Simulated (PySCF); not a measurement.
**BNH4 (SMILES BN) at 6 levels**

Wanted: a comparison of 6 runs (BHLYP/def2-TZVPP, BLYP/def2-TZVPP, M06-2X/def2-TZVPP, PBE/def2-TZVPP, revPBE/def2-TZVPP, wB97X/def2-TZVPP) of BNH4. The job is set up through a Python script.

The calculation is run with PySCF 2.14.0.

## Step 1: The molecule

BNH4: 6 atoms, total charge 0, spin state singlet. SMILES: `BN`. Geometry: relaxed at PBE0-D4/def2-TZVP.

Bond lengths: B1–N2 1.385 Å, B1–H3 1.197 Å, B1–H4 1.197 Å, N2–H5 1.006 Å, N2–H6 1.006 Å. Angles: B1–N2–H5 123.2°, B1–N2–H6 123.2°, N2–B1–H3 119.0°, N2–B1–H4 119.0°, H5–N2–H6 113.5°, H3–B1–H4 122.0°.

## Step 2: The energy at BHLYP/def2-TZVPP (run 1)

Input file geometry.xyz:

```xyz
6

B     -0.128200    -0.679600    -0.025600
N      0.146100     0.677400     0.010800
H      0.225800    -1.368000     0.887500
H     -0.712000    -1.128700    -0.969200
H     -0.121600     1.313700    -0.720800
H      0.632000     1.121400     0.771300
```

Input file calc.py:

```python
from pyscf import gto, dft

mol = gto.Mole()
mol.atom = 'geometry.xyz'
mol.spin = 0
mol.max_memory = 1860
mol.verbose = 3
mol.basis = 'def2-tzvpp'
mol.build()

mf = dft.RKS(mol)
mf.xc = 'bhandhlyp'
mf.grids.level = 5
mf.conv_tol = 1e-10
mf.kernel()
if not mf.converged:
    mf = mf.newton().run(mf.mo_coeff, mf.mo_occ)

e_tot = mf.e_tot
print('E(%s) = %.9f' % ('BHLYP', e_tot))
```

The run is started by

```sh
$ OMP_NUM_THREADS=1 python calc.py
```

The program printed:

```text
converged SCF energy = -82.0267451861838
E(BHLYP) = -82.026745186
```

Run time: 17 s. Hardware: 1 thread of Intel Xeon at 2.70GHz, shared host; peak memory 0.62 GiB.

## Step 3: The energy at BLYP/def2-TZVPP (run 2)

Input file run.py:

```python
from pyscf import gto, dft

system = gto.Mole()
system.atom = [
    ('B', (-0.128200, -0.679600, -0.025600)),
    ('N', (0.146100, 0.677400, 0.010800)),
    ('H', (0.225800, -1.368000, 0.887500)),
    ('H', (-0.712000, -1.128700, -0.969200)),
    ('H', (-0.121600, 1.313700, -0.720800)),
    ('H', (0.632000, 1.121400, 0.771300)),
]
system.basis = 'def2-tzvpp'
system.verbose = 4
system.max_memory = 1860
system.build()

ks = dft.RKS(system, xc='blyp')
ks.grids.level = 5
ks.conv_tol = 1e-10
ks.kernel()
if not ks.converged:
    ks = ks.newton().run(ks.mo_coeff, ks.mo_occ)

e_tot = ks.e_tot
print('Final energy', e_tot)
```

The run is started by

```sh
$ OMP_NUM_THREADS=1 python run.py
```

The program printed:

```text
PySCF version 2.14.0

[... 74 lines left out ...]
converged SCF energy = -82.0353747344992
Final energy -82.03537473449919
```

Wall time 17 s (1 thread of Intel Xeon at 2.70GHz, shared host); peak memory 0.62 GiB.

## Step 4: The energy at M06-2X/def2-TZVPP (run 3)

Input file start.xyz:

```xyz
6
BH4N
B     -0.128200    -0.679600    -0.025600
N      0.146100     0.677400     0.010800
H      0.225800    -1.368000     0.887500
H     -0.712000    -1.128700    -0.969200
H     -0.121600     1.313700    -0.720800
H      0.632000     1.121400     0.771300
```

Input file job.py:

```python
from pyscf import gto, dft

mol = gto.Mole()
mol.atom = 'start.xyz'
mol.charge = 0
mol.basis = 'def2-tzvpp'
mol.max_memory = 1860
mol.verbose = 3
mol.build()

mf = dft.RKS(mol, xc='m06-2x')
mf.conv_tol = 1e-10
mf.grids.level = 5
mf.kernel()
if not mf.converged:
    mf = mf.newton().run(mf.mo_coeff, mf.mo_occ)

e_final = mf.e_tot
print('Final energy', e_final)
```

The run is started by

```sh
$ OMP_NUM_THREADS=1 python job.py
```

The program printed:

```text
converged SCF energy = -82.031931109238
Final energy -82.031931109238
```

It took 30 s on 1 thread of Intel Xeon at 2.70GHz, shared host; peak memory 0.68 GiB.

Runs 4 to 5 aren't shown in full; the table further down has their settings and results.

## Step 5: The energy at wB97X/def2-TZVPP (run 6)

Input file run.py:

```python
from pyscf import gto, dft

mol = gto.M(
    atom='''
B       -0.128200      -0.679600      -0.025600
N        0.146100       0.677400       0.010800
H        0.225800      -1.368000       0.887500
H       -0.712000      -1.128700      -0.969200
H       -0.121600       1.313700      -0.720800
H        0.632000       1.121400       0.771300
''',
    max_memory=1860,
    verbose=4,
    basis='def2-tzvpp',
    charge=0,
)

ks = dft.RKS(mol, xc='wb97x')
ks.grids.level = 5
ks.conv_tol = 1e-10
ks.kernel()
if not ks.converged:
    ks = ks.newton().run(ks.mo_coeff, ks.mo_occ)

e_tot = ks.e_tot
print('Final energy', e_tot)
```

The run is started by

```sh
$ OMP_NUM_THREADS=1 python run.py
```

The program printed:

```text
PySCF version 2.14.0

[... 71 lines left out ...]
converged SCF energy = -82.0492852666146
Final energy -82.04928526661459
```

Run time: 29 s. Hardware: 1 thread of Intel Xeon at 2.70GHz, shared host; peak memory 0.62 GiB.

## Step 6: All runs side by side

```
run              level  energy (Eh)  dipole moment (D)  HOMO energy (eV)  LUMO energy (eV)  wall time
  1   BHLYP/def2-TZVPP   -82.026745               1.85             -9.94              1.16       17 s
  2    BLYP/def2-TZVPP   -82.035375               2.04             -7.19             -0.64       17 s
  3  M06-2X/def2-TZVPP   -82.031931               1.85            -10.08              1.09       30 s
  4     PBE/def2-TZVPP   -81.951479               2.07             -7.34             -0.75       16 s
  5  revPBE/def2-TZVPP   -82.044817               2.06             -7.27             -0.66       17 s
  6   wB97X/def2-TZVPP   -82.049285               1.92            -11.19              2.39       29 s
```

## Step 7: Summary of results

| quantity | value |
| --- | --- |
| run 6: total energy | -82.04929 Eh |
| run 6: dipole moment | 1.92 D |
| run 6: HOMO energy | -11.19 eV |
| run 6: LUMO energy | 2.39 eV |
| run 6: HOMO–LUMO gap | 13.58 eV |

In words: The dipole moment (its size) runs from 1.85 D (M06-2X/def2-TZVPP) to 2.07 D (PBE/def2-TZVPP). The HOMO–LUMO gap runs from 6.56 eV (BLYP/def2-TZVPP) to 13.58 eV (wB97X/def2-TZVPP). Totals of different functionals can't be ranked against each other. All runs together took 2.1 min, the longest 30 s.
